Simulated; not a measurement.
Program: an electronic-structure code.

The input (input.yaml):

```yaml
crystal:
  periodic: [false, false, false]
  atoms:
    - { symbol: B, position_ang: [0.045021, 0.043665, 0.121235] }
    - { symbol: H, position_ang: [0.190078, 0.668272, 1.165771] }
    - { symbol: H, position_ang: [0.934339, 0.035411, -0.721183] }
    - { symbol: F, position_ang: [-1.257216, 0.023452, -0.3863] }
    - { symbol: O, position_ang: [0.203945, -1.596342, 0.739242] }
    - { symbol: H, position_ang: [-0.060127, -2.16866, -0.014311] }
    - { symbol: H, position_ang: [-0.534241, -1.693297, 1.379745] }
basis:
  gaussian: { orbitals: cc-pVDZ }
hamiltonian:
  xc: pbe
  dispersion: d4
neb:
  order_check: false
  images: 5
  f_tol: 0.5
  max_iterations: 8
  final_atoms:
    - { symbol: B, position: [-0.09267817, -0.30489441, -0.98911212] }
    - { symbol: H, position: [0.41908522, -0.84747947, 3.39975822] }
    - { symbol: H, position: [0.65828126, 0.63441671, -1.11311112] }
    - { symbol: F, position: [-0.8728817, -0.70220987, -2.02226074] }
    - { symbol: O, position: [-0.14908956, -0.95916334, 0.20188724] }
    - { symbol: H, position: [-0.79407284, -1.69620415, 0.17414699] }
    - { symbol: H, position: [0.35315477, -0.81196447, 2.63289052] }
  initial_path: idpp
```

Command:

```bash
$ dft run input.yaml --threads 1 --pin off --max-ram 2048MiB --backend cpu --events-out ev --progress --plain --runs-dir out
```

Problem. What happens when this is run?

Solution. The input was rejected before any iteration.

```
Error: 7 input errors — fix all and re-run
  1. invalid value for `neb.final_atoms`: atom 0 takes position alone, and under basis.gaussian position_ang alone
  2. invalid value for `neb.final_atoms`: atom 1 takes position alone, and under basis.gaussian position_ang alone
  3. invalid value for `neb.final_atoms`: atom 2 takes position alone, and under basis.gaussian position_ang alone
  4. invalid value for `neb.final_atoms`: atom 3 takes position alone, and under basis.gaussian position_ang alone
  5. invalid value for `neb.final_atoms`: atom 4 takes position alone, and under basis.gaussian position_ang alone
  6. invalid value for `neb.final_atoms`: atom 5 takes position alone, and under basis.gaussian position_ang alone
  7. invalid value for `neb.final_atoms`: atom 6 takes position alone, and under basis.gaussian position_ang alone
```

The PBE-D4/cc-pVDZ path search behind this (7 atoms in its input) lasted 0.02 s of wall time on one thread of Arm Neoverse V1. The host was shared with other jobs. The program was a development build.
